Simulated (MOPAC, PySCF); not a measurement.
One ligand Y is varied and pulled off as a radical: Zn(CH3)1–Y. Gas-phase values, no solvent. One relaxed conformer stands for each flexible species; it need not be the lowest. Multiplicities are imposed; where one is given, others were not computed. Strings in code marks are SMILES.

Quantity: electronic energy of homolysis of the metal–ligand bond (relaxed doublet parts, no counterpoise, zero-point or spin–orbit term), in kJ/mol. HF references are unrestricted for open shells and restricted for singlets. Semi-empirical values (MOPAC) are differences of heats of formation.

Level 1: B3LYP/6-311+G** (LANL2DZ on Zn) // PBE-D3(BJ)/def2-SVP (PySCF)
Level 2: frozen-core MP2/6-31G* (LANL2DZ on Zn) // PBE-D3(BJ)/def2-SVP (PySCF)
Level 3: PM3 // PBE-D3(BJ)/def2-SVP (MOPAC)
Level 4: PM7 // PBE-D3(BJ)/def2-SVP (MOPAC)

| species | level 1 | level 2 | level 3 | level 4 |
|---|---|---|---|---|
| NH2: [Zn(CH3)(NH2)] | 298.4 | 340.2 | 237.7 | 320.7 |
| OCH3: [Zn(CH3)(OCH3)] | 308.6 | 384.3 | 155.1 | 326.4 |
| SH: [Zn(CH3)(SH)] | 300.5 | 323.7 | 352.9 | 342.9 |
